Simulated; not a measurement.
A nudged elastic band was laid between two geometries of H$_{5}$S$_{2}$Si (8 atoms, charge 1, multiplicity 1).

Theory: RKS PBE-D4/6-31G*.

```
movable images  : 5
climbing image  : yes
spring          : 5.0 eV/Å²
optimiser       : quadratic models (default)
start path      : through a guess of the saddle point
force threshold : 0.05 eV/Å
iteration limit : 60
end points      : relaxed
```

Image 0:

```xyz
8
Properties=species:S:1:pos:R:3
Si -0.874 1.184 -0.578
S 0.233 0.239 1.126
S 0.950 -1.523 0.211
H -1.967 0.255 -0.982
H 0.110 1.458 -1.662
H -1.326 2.389 0.174
H 2.269 -1.521 0.585
H 0.604 -2.482 1.127
```

Image 6:

```xyz
8
Properties=species:S:1:pos:R:3
Si -0.831 1.007 -0.500
S 0.541 -0.185 0.915
S 1.221 -1.768 -0.304
H -1.663 -0.031 -1.166
H 0.193 1.669 -1.346
H -1.533 1.865 0.493
H 2.477 -1.747 0.226
H -0.405 -0.809 1.683
```

(1) What changes between the two ends?

(2) Give the energies along the band, and the barrier.

(3) What is the geometry of the highest image?

(4) What are the harmonic wavenumbers there?

The band took 9 iterations and of the order of 120 core-seconds.

Results:

(1) Bonds broken: S3–H8. Bonds formed: S2–H8.

(2) The run converged. The highest image is number 3 of 0 to 6, 1.13 eV above the first end and 1.32 eV above the last; the last end lies 0.19 eV below the first. A vibrational analysis at the climbing image gives one clearly imaginary mode, 1036i cm⁻¹: a first-order saddle point. The orbitals stay closed-shell, which can raise the energy where a bond breaks towards radicals; this wasn't checked here. Limits of this set-up: the dipole of an ion depends on the origin.

| image | path coordinate (Å) | energy (eV) | S3–H8 (Å) | S2–H8 (Å) |
| --- | --- | --- | --- | --- |
| 0 | 0.00 | 0.00 | 1.37 | 2.75 |
| 1 | 0.63 | 0.02 | 1.37 | 2.75 |
| 2 | 1.26 | 0.40 | 1.36 | 2.35 |
| 3 | 1.88 | 1.13 | 1.59 | 1.63 |
| 4 | 2.48 | 0.31 | 2.28 | 1.36 |
| 5 | 3.08 | -0.16 | 2.73 | 1.37 |
| 6 | 3.68 | -0.19 | 2.74 | 1.37 |

(3) 
```xyz
8
Properties=species:S:1:pos:R:3
Si -0.861 1.104 -0.490
S 0.543 0.145 1.005
S 1.221 -1.649 -0.157
H -1.825 0.041 -0.888
H 0.018 1.591 -1.585
H -1.403 2.151 0.420
H 2.198 -1.962 0.746
H 0.108 -1.421 0.949
```

(4) 1036i, 97, 120, 231, 383, 414, 570, 574, 814, 839, 862, 893, 979, 1675, 2231, 2274, 2282, 2590 cm⁻¹.

Time of the run: 120 s on 1 thread of Intel(R) Xeon(R) Platinum 8259CL CPU @ 2.50GHz (Skylake/Cascade Lake) (shared host), peak memory 0.14 GiB.
